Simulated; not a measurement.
System: chalcopyrite AgAlSe2. Method: r²SCAN-D4 (PAW).

Numerical settings: plane-wave cutoff 560 eV, 8×8×8 k mesh, Fermi–Dirac smearing 0.01 eV, no spin polarisation, scalar-relativistic PAW data made under PBE.

Shape and atoms are relaxed at each volume.

Pressure at four volumes; x = ln(V/24.311 Å³). One pressure is withheld.

```json
[
 {"V (Å³/atom)": "23.338", "x": "-0.0408", "P (GPa)": "?"},
 {"V (Å³/atom)": "23.824", "x": "-0.0202", "P (GPa)": "1.29"},
 {"V (Å³/atom)": "24.311", "x": "0.0000", "P (GPa)": "0.00"},
 {"V (Å³/atom)": "25.283", "x": "0.0392", "P (GPa)": "-2.19"}
]
```

Task: Pass a parabola P(x) through the three rows shown, estimate the bulk modulus and its pressure derivative near zero pressure, and predict the withheld pressure.

Result: Slopes between the rows: (0.00 − (1.29))/(0.0000 − (-0.0202)) = -63.86 and (-2.19 − (0.00))/(0.0392 − (0.0000)) = -55.87 GPa. Their difference over the span 0.0594 is c = 7.99/0.0594 = 134.5 GPa, so P(x) = 1.29 + (-63.86)(x − (-0.0202)) + 134.5 (x − (-0.0202))(x − (0.0000)). At the middle row B = −dP/dx = −[-63.86 + 134.5 × 0.0202] = 61.1 GPa, and B′ = dB/dP = 2c/B = 4.4. At x = -0.0408 the parabola gives 2.72 GPa; the run gives 2.73 GPa. The Birch–Murnaghan fit to the energies at all volumes has B0 = 61.0 GPa and B′ = 4.6.

Note: the bulk modulus comes from volumes at which shape and atoms were relaxed.

The program is a quantum-chemistry and plane-wave code.
